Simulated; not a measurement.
Program: an electronic-structure code.

Input:

```yaml
crystal:
  periodic: [false, false, false]
  atoms:
    - { symbol: B, position_ang: [0.1554, -0.170564, 0.267431] }
    - { symbol: H, position_ang: [-0.011245, -0.538344, 1.422467] }
    - { symbol: "N", position_ang: [1.481664, -0.004684, -0.153771] }
    - { symbol: H, position_ang: [2.286549, -0.174116, 0.449366] }
    - { symbol: H, position_ang: [1.736319, 0.29871, -1.095671] }
    - { symbol: C, position_ang: [-1.076627, 0.099565, -0.68224] }
    - { symbol: H, position_ang: [-1.70973, -0.810668, -0.76355] }
    - { symbol: H, position_ang: [-1.737773, 0.876486, -0.239909] }
    - { symbol: H, position_ang: [-0.807858, 0.423616, -1.709424] }
basis:
  gaussian: { orbitals: def2-SVP }
hamiltonian:
  xc: pbe
neb:
  order_check: false
  images: 7
  f_tol: 0.03
  max_iterations: 8
  final_atoms:
    - { symbol: B, position: [-0.73810685, -0.61635292, 0.52547675] }
    - { symbol: H, position: [1.3075055, -0.3694259, 1.03320543] }
    - { symbol: "N", position: [1.96982671, 0.09673585, 0.37925954] }
    - { symbol: H, position: [1.93923924, -0.43203334, -0.50271295] }
    - { symbol: H, position: [1.59330711, 1.03413418, 0.18599591] }
    - { symbol: C, position: [-1.3209147, -0.03807647, -0.79050577] }
    - { symbol: H, position: [-2.39549464, -0.32409678, -0.8615802] }
    - { symbol: H, position: [-1.25209585, 1.07460527, -0.78707405] }
    - { symbol: H, position: [-0.78656752, -0.4254889, -1.68736566] }
  initial_path: idpp
```

Command:

```bash
$ dft run input.yaml --threads 1 --pin off --max-ram 2048MiB --backend cpu --events-out ev --progress --plain --runs-dir out
```

Q: Does this input run?

A: The program refused the input.

```
Error: 9 input errors — fix all and re-run
  1. invalid value for `neb.final_atoms`: atom 0 takes position alone, and under basis.gaussian position_ang alone
  2. invalid value for `neb.final_atoms`: atom 1 takes position alone, and under basis.gaussian position_ang alone
  3. invalid value for `neb.final_atoms`: atom 2 takes position alone, and under basis.gaussian position_ang alone
  4. invalid value for `neb.final_atoms`: atom 3 takes position alone, and under basis.gaussian position_ang alone
  5. invalid value for `neb.final_atoms`: atom 4 takes position alone, and under basis.gaussian position_ang alone
  6. invalid value for `neb.final_atoms`: atom 5 takes position alone, and under basis.gaussian position_ang alone
  7. invalid value for `neb.final_atoms`: atom 6 takes position alone, and under basis.gaussian position_ang alone
  8. invalid value for `neb.final_atoms`: atom 7 takes position alone, and under basis.gaussian position_ang alone
  9. invalid value for `neb.final_atoms`: atom 8 takes position alone, and under basis.gaussian position_ang alone
```

The PBE/def2-SVP path search behind this (9 atoms in its input) lasted 0.02 s of wall time on one thread of AMD EPYC 9R45 (Zen 5). The host was shared with other jobs. The program was a development build.
